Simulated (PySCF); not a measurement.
# C2H8Cl2O: the cost of one run

Computed with tblite 0.8.0 and PySCF 2.14.0; each step states its level. No surroundings beyond the atoms listed, unless a continuum is named. Atoms count from 0, parts from 1.

9 further runs of the same task are left out: 9 set aside as unsound or not needed.

## Step 1: Starting point

13 atoms, charge 0, multiplicity 1; geometry: GFN2-xTB. Parts: 1 = atoms 0–1, `Cl`, charge 0; 2 = atoms 2–3, `Cl`, charge 0; 3 = atoms 4–12, `CCO`, charge 0.

## Step 2: Nuclear shieldings: PBE0/pcSseg-1

Job settings and geometry (Å):

```
{"job": {"kind": "nmr", "xc": "PBE0", "basis": "pcSseg-1", "pop": false, "iso": false}, "charge": 0, "multiplicity": 1, "parts": [{"atoms": "0-1", "charge": 0, "multiplicity": 1}, {"atoms": "2-3", "charge": 0, "multiplicity": 1}, {"atoms": "4-12", "charge": 0, "multiplicity": 1}]}
Cl    -0.277810    -0.364040     0.589320
H     -0.433940     0.909060     0.971150
Cl    -1.936440     1.451660    -1.775960
H     -1.328960     0.572300    -1.035700
C      0.043770     4.647740     0.265200
C      0.411400     3.220130     0.634650
O     -0.725310     2.479600     1.065560
H     -0.433740     5.143800     1.106410
H     -0.641470     4.652910    -0.580230
H      0.936270     5.201580    -0.009470
H      0.875680     2.715940    -0.221390
H      1.107350     3.203670     1.475460
H     -1.408080     2.562490     0.380100
```

Level: GIAO PBE0/pcSseg-1 NMR shielding, non-relativistic, gas phase.

Run with:

```console
$ OMP_NUM_THREADS=1 python cluster_run.py task.json out
```

The driver reads the jobs from task.json and runs them one after another.

Q: Estimate the wall time and peak memory of this first job on 1 thread of Arm Neoverse V1, shared host.

About 11 s, with a peak of 0.7 GiB.
